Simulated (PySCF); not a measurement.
Species: nitrosyl chloride, ClNO.
Bonds: O1–N2 (double), N2–Cl3.

The same species was optimised twice, with GFN2-xTB and with PBE0-D3(BJ)/def2-SVP (PySCF), and the same property calculations (PySCF, gas phase) were run on both structures.

```tsv
coordinate	GFN2-xTB	PBE0-D3(BJ)/def2-SVP	change
N2–Cl3 (Å)	1.792	1.960	+0.168
O1=N2 (Å)	1.163	1.130	-0.033
O1–N2–Cl3 (°)	115.6	114.0	-1.6
```

Rotational constants: A = 92863, B = 6456, C = 6036 MHz (GFN2-xTB) against A = 89256, B = 5790, C = 5437 MHz (PBE0-D3(BJ)/def2-SVP). Point groups within 0.08 Å: Cs and Cs.

On the GFN2-xTB structure: HOMO (eV) -8.54 [PBE0/pcSseg-1]; LUMO (eV) -3.53 [PBE0/pcSseg-1]; dipole (D) 0.45 [PBE0/pcSseg-1]; GIAO shielding of O1 (ppm) -963.6 [PBE0/pcSseg-1]; GIAO shielding of N2 (ppm) -489.5 [PBE0/pcSseg-1]; GIAO shielding of Cl3 (ppm) -420.1 [PBE0/pcSseg-1].

**Question.** What do these properties become on the PBE0-D3(BJ)/def2-SVP structure?

**Answer.** 
```
                                    property          level  on GFN2-xTB  on PBE0-D3(BJ)/def2-SVP  change
                                   HOMO (eV)  PBE0/pcSseg-1        -8.54                    -8.70   -0.16
                                   LUMO (eV)  PBE0/pcSseg-1        -3.53                    -3.80   -0.27
                                  dipole (D)  PBE0/pcSseg-1         0.45                     1.88   +1.43
energy, GFN2-xTB geometry as zero (kcal/mol)  PBE0/pcSseg-1          0.0                     -3.8    -3.8
                  GIAO shielding of O1 (ppm)  PBE0/pcSseg-1       -963.6                   -821.4  +142.2
                  GIAO shielding of N2 (ppm)  PBE0/pcSseg-1       -489.5                   -449.8   +39.7
                 GIAO shielding of Cl3 (ppm)  PBE0/pcSseg-1       -420.1                   -592.4  -172.3
```

The heavy atoms differ by 0.070 Å rms after alignment. Among all bonds N2–Cl3 changes most (+0.168 Å). Changes are differences of the printed values. Neither structure is proved a minimum here.

Wall-clock times with 3 atoms in the input: PBE0/pcSseg-1 NMR shielding (2 runs), 2 to 2.4 s each; PBE0-D3(BJ)/def2-SVP geometry optimisation, 3.6 s. They ran on one thread of Arm Neoverse V1 (where recorded). This isn't a like-for-like benchmark. Some hosts were shared, so the times are rough.
